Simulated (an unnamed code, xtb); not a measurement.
C2H2F2: which of two isomers lies lower

Structure X: `F/C=C\F`, a singlet. Structure Y: `F/C=C/F`, a singlet. Both are isolated molecules in the gas phase, relaxed with PBE0-D4/def2-TZVP.

Question: Estimate which is lower in electronic energy at CCSD(T)/def2-TZVPP, and by roughly how much.

Answer: Too close to call at this level: CCSD(T)/def2-TZVPP gives E(Y) − E(X) = +0.72 kcal/mol.

Level by level:

| level | geometry | E(Y) − E(X) (kcal/mol) | departure from the last row (kcal/mol) | job, with rough time for the two |
| --- | --- | --- | --- | --- |
| GFN2-xTB | GFN2-xTB | −2.72 | −3.43 | optimisation |
| HF/STO-3G | GFN2-xTB | +0.13 | −0.59 | single point, 0.14 s |
| r2SCAN-D4/def2-SVP | GFN2-xTB | +0.21 | −0.51 | single point, 1.8 s |
| PBE0-D4/def2-TZVP | PBE0-D4/def2-TZVP | +0.85 | +0.13 | optimisation, 13 s |
| HF/def2-TZVPP | PBE0-D4/def2-TZVP | +0.75 | +0.03 | part of the CCSD(T) run |
| MP2/def2-TZVPP | PBE0-D4/def2-TZVP | +0.90 | +0.18 | part of the CCSD(T) run |
| CCSD(T)/def2-TZVPP | PBE0-D4/def2-TZVP | +0.72 |  | single point, 48 s |

As drawn, both hold the same kinds of bond in the same numbers.

The largest departure from CCSD(T)/def2-TZVPP is that of GFN2-xTB, 3.43 kcal/mol.

With harmonic frequencies from PBE0-D4/def2-TZVP (ideal gas, rigid rotor, one conformer each, 400 K, 1 atm): the zero-point term adds −0.22 kcal/mol; ΔH is +0.60 and ΔG +0.62 kcal/mol.

The correlated steps freeze 4 core orbitals. Run with the unnamed code, xtb 6.7.1; the last row on 2 threads of Arm Neoverse V1 on a shared host.
